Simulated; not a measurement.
Consider the formal loss of a carbene: `C#CCO` → `C#CO` + `[CH2]` (triplet).

Program: an electronic-structure code. Geometries: PBE0-D4/def2-TZVP. ΔE: electronic, gas phase. CCSD(T)/CBS is extrapolated from def2-TZVPP and def2-QZVPP, frozen cores. DFT in def2-TZVPP. Triplets are unrestricted, without spin–orbit coupling. One conformer a species, not always the lowest.

**Question.** Is it downhill or uphill in electronic energy at CCSD(T)/CBS, and by how much? (Best estimate.)

**Answer.** The program gave: Uphill: ΔE = +457.3 kJ/mol.

**Question.** What do these levels give: r2SCAN0, RPA@PBE/def2-TZVPP, HF/def2-QZVPP, CCSD/def2-QZVPP, MP2/CBS(def2), CCSD/cc-pV(T+d)Z? (Best estimate.)

**Answer.** Computed: r2SCAN0 423.3, RPA@PBE/def2-TZVPP 442.1, HF/def2-QZVPP 315.1, CCSD/def2-QZVPP 442.0, MP2/CBS(def2) 471.3, CCSD/cc-pV(T+d)Z 435.2 kJ/mol.

Largest T1 diagnostic among the species: 0.013.

The D4 term adds +7.6 kJ/mol with B3LYP and +4.0 kJ/mol with PBE0; it sums over pairs of atoms, weighted by their polarisabilities, and B3LYP, whose exchange is more repulsive, gets the larger term. At CCSD(T), def2-SVP lies −23.8 kJ/mol from the extrapolated value and def2-TZVPP −9.8 kJ/mol. From BLYP to BHLYP (50 % exact exchange), in def2-TZVPP and without D4, ΔE moves by −3.8 kJ/mol.

B3LYP here is the variant with VWN-RPA as its local correlation; programs differ in this.

Wall-clock times of runs on species here (3 to 8 atoms): CCSD(T)/def2-SVP single point (3 runs), 0.3 to 1.1 s each; PBE0-D4/def2-TZVP vibrational analysis (3 runs), 1.9 to 42 s each. They ran on 2 to 4 threads of various AMD EPYC and Arm Neoverse processors. The hosts were shared, and the program was a development build.
